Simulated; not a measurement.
in.yaml

```yaml
crystal:
  periodic: [false, false, false]
  atoms:
    - {symbol: F, position_ang: [0.000012, -0.353366, 1.600203]}
    - {symbol: B, position_ang: [-0.000026, -0.288012, 0.301824]}
    - {symbol: Ge, position_ang: [0.000005, -0.316084, -1.631542]}
    - {symbol: H, position_ang: [0.000009, 0.957462, -0.270485]}
basis:
  gaussian: {orbitals: STO-3G}
magnetization: {spin_polarized: false, initial_magnetization: 3}
correlation: {active_space: {window: {electrons: 5, orbitals: 5}, states: [{multiplicity: 4, weights: [1, 1]}], root: 5}}
```

```sh
$ dft run in.yaml --threads 1 --pin off --events-out ev --progress --plain --max-ram 2393MiB
```

Q: One thing in this input was set wrong on purpose, beside settings that are merely unusual. What is the gravest fault, and what does the program do?

A: Root beyond the states. How the run ends: refused.
```
Error: the active space averages no state 5, counted from zero
```

Timing: the calculation behind this (4 atoms in its input) lasted 0.03 s of wall time on one thread of Intel Xeon. The host was shared, so the time is rough. The program was a development build.
